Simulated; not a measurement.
The input, for the program:

```yaml
crystal:
  periodic: [false, false, false]
  atoms:
    - {symbol: C, position_ang: [0.084984, -0.563256, 1.115921]}
    - {symbol: B, position_ang: [-0.079890, 0.537204, 2.126759]}
    - {symbol: Ge, position_ang: [-0.003270, 0.003621, -0.476149]}
    - {symbol: H, position_ang: [0.079839, 0.688907, -1.793693]}
basis:
  gaussian: {orbitals: def2-SVP}
correlation: {method: fic_mrcisd_q, electrons: valence, active_space: {window: {electrons: 2, orbitals: 2}}}
magnetization: {spin_polarized: true, initial_magnetization: 0}
```

```sh
$ dft run in.yaml --threads 1 --pin off --events-out ev --progress --plain --max-ram 2393MiB
```

Task: One thing in this input was set wrong on purpose, beside settings that are merely unusual. What is the gravest fault, and what does the program do?

Result: Active space on unrestricted orbitals. How the run ends: refused.
```
Error: invalid value for `correlation.active_space`: it starts from restricted Hartree–Fock orbitals; set hamiltonian.xc: hf without magnetization.spin_polarized
```

Time and hardware: the run behind this (4 atoms in its input) lasted 0.03 s of wall time on one thread of Arm Neoverse V1. The host was shared with other jobs. The program was a development build.
